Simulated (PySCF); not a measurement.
Ranking problems on computed properties.

All species are isolated and taken at one optimised geometry (atoms past krypton carry core potentials, spin–orbit coupling is left out); the electronic structure was computed with PySCF and density fitting.

Dipoles, sizes and rotational constants follow the conformer. The torsions of the flexible species, by atom-mapped SMILES:
- `[CH3:1][O:2][C:3](=[O:4])[c:5]1[cH:6][cH:7][s:8][cH:9]1`: C1–O2–C3–O4 0°, O2–C3–C5–C6 1°
- `[CH3:1][C:2](=[O:3])[O:4][c:5]1[cH:6][cH:7][s:8][cH:9]1`: C1–C2–O4–C5 179°, C2–O4–C5–C6 180°

Problem. Rank by lowest triplet excitation (Tamm–Dancoff), highest first (TDA PBE0/def2-SVPD at PBE0-D3(BJ)/def2-SVP geometries).
A. `[H][Ga]([H])([H])<-[N]#CC`
B. `Brc1n2ccncc2nc1`
C. `COC(=O)c1ccsc1`
D. `O[Si](O)(C)C`
E. `[CH3][Zn][N](C)C`

Solution. D (7.11 eV), A (5.36 eV), E (4.05 eV), C (3.58 eV), B (3.10 eV).

Problem. Give the two extremes of that set in kJ/mol.

Solution. `Brc1cnc2cnccn12`: 299 kJ/mol; `C[Si](C)(O)O`: 686 kJ/mol.

Problem. Rank by lowest singlet excitation, lowest first (TDDFT PBE0/def2-SVPD at PBE0-D3(BJ)/def2-SVP geometries).
A. `C[Si](C)(O)O` (C2H8O2Si)
B. `[H][Ga]([H])([H])<-[N]#CC` (C2H6GaN)
C. `[H][Ga]([H])([H])<-[C-]#[N+]C` (C2H6GaN)
D. `COC(=O)c1ccsc1` (C6H6O2S)
E. `FOF` (OF2)
F. `[CH3][Zn][N](C)C` (C3H9NZn)

Solution. F (4.29 eV), E (4.84 eV), D (5.18 eV), C (5.33 eV), B (5.61 eV), A (7.33 eV).

Problem. Rank by dipole moment, highest first (PBE0/def2-SVPD at PBE0-D3(BJ)/def2-SVP geometries).
A. `FOF` (OF2)
B. `COC(=O)c1ccsc1` (C6H6O2S)
C. `[H][Ga]([H])([H])<-[C-]#[N+]C` (C2H6GaN)
D. `Brc1cnc2n1ccnc2` (C6H4BrN3)
E. `[CH3][Zn][N](C)C` (C3H9NZn)

Solution. C (7.50 D), D (2.59 D), B (2.09 D), E (0.47 D), A (0.26 D).

Problem. Rank by smallest rotational constant, highest first (PBE0-D3(BJ)/def2-SVP).
A. `N#[C][Ag]<-[C-]#[O+]`
B. `[H][Ga]([H])([H])<-[C-]#[N+]C`
C. `[AlH2][c]1ccco1`
D. `O1c2cscc2OCC1`
E. `[CH3][Zn][N](C)C`
F. `CC(=O)OC1=CSC=C1`

Solution. C (1.625 GHz), E (1.541 GHz), B (1.356 GHz), A (1.263 GHz), D (0.883 GHz), F (0.677 GHz).

Problem. Rank by electronic spatial extent ⟨r²⟩ about the centre of nuclear charge, lowest first (PBE0/def2-SVPD at PBE0-D3(BJ)/def2-SVP geometries).
A. `FOF` (OF2)
B. `COC(=O)c1ccsc1` (C6H6O2S)
C. `[CH3][Zn][N](C)C` (C3H9NZn)
D. `c12c(OCCO2)csc1` (C6H6O2S)
E. `Brc1cnc2cnccn12` (C6H4BrN3)

Solution. A (123 bohr²), C (827 bohr²), D (1258 bohr²), B (1599 bohr²), E (1962 bohr²).

Problem. By how much do the two ends of that ranking differ?

Solution. By 1839 bohr², between `Brc1cnc2cnccn12` and `FOF` (OF2).

Problem. Rank by HOMO energy, highest first (PBE0/def2-SVPD at PBE0-D3(BJ)/def2-SVP geometries).
A. `c1scc2c1OCCO2` (C6H6O2S)
B. `C[Si](C)(O)O` (C2H8O2Si)
C. `C(OC)(=O)c1cscc1` (C6H6O2S)
D. `Brc1cnc2cnccn12` (C6H4BrN3)
E. `[CH3][Zn][N](C)C` (C3H9NZn)
F. `FOF` (OF2)

Solution. E (-5.54 eV), A (-6.30 eV), D (-6.83 eV), C (-7.29 eV), B (-8.39 eV), F (-9.92 eV).

Wall times: PBE0-D3(BJ)/def2-SVP geometry optimisation (6 runs, 5 to 15 atoms), 30 s to 2.1 min each; TDDFT PBE0/def2-SVPD (8 runs, 3 to 15 atoms), 5.2 s to 10 min each. They ran on one thread of various AMD EPYC, Arm Neoverse and Intel Xeon processors (where recorded). The times give a sense of scale, and aren't a controlled comparison. Some hosts were shared, so the times are rough.
